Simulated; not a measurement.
We consider anti-La2O3-type Mg3Sb2, described by G0W0@PBEsol (plane waves, hard PAW, contour deformation, complete-basis limit).

Numerical settings: largest k mesh 6×6×4 (not extrapolated in the mesh).

Cell (measured lattice):

```yaml
crystal:
  lattice:
    - [4.57300, 0.00000, 0.00000]
    - [-2.28650, 3.96033, 0.00000]
    - [0.00000, 0.00000, 7.22900]
  atoms:
    - { symbol: Mg, position: [0.00000, 0.00000, 0.00000] }
    - { symbol: Sb, position: [0.33333, 0.66667, 0.23500] }
    - { symbol: Sb, position: [0.66667, 0.33333, 0.76500] }
    - { symbol: Mg, position: [0.33333, 0.66667, 0.63000] }
    - { symbol: Mg, position: [0.66667, 0.33333, 0.37000] }
```

Question: What does this level give for the band gap?

Answer: 
band gap: 0.82 eV

Note: cell and atoms aren't relaxed at this level; the gap holds a correction of +0.22 eV to the complete basis.

Spin–orbit coupling is not included; with these elements it can move the gap by several tenths of an eV or more.

The result took roughly 2.6 core-hours.

The program is a first-principles code.
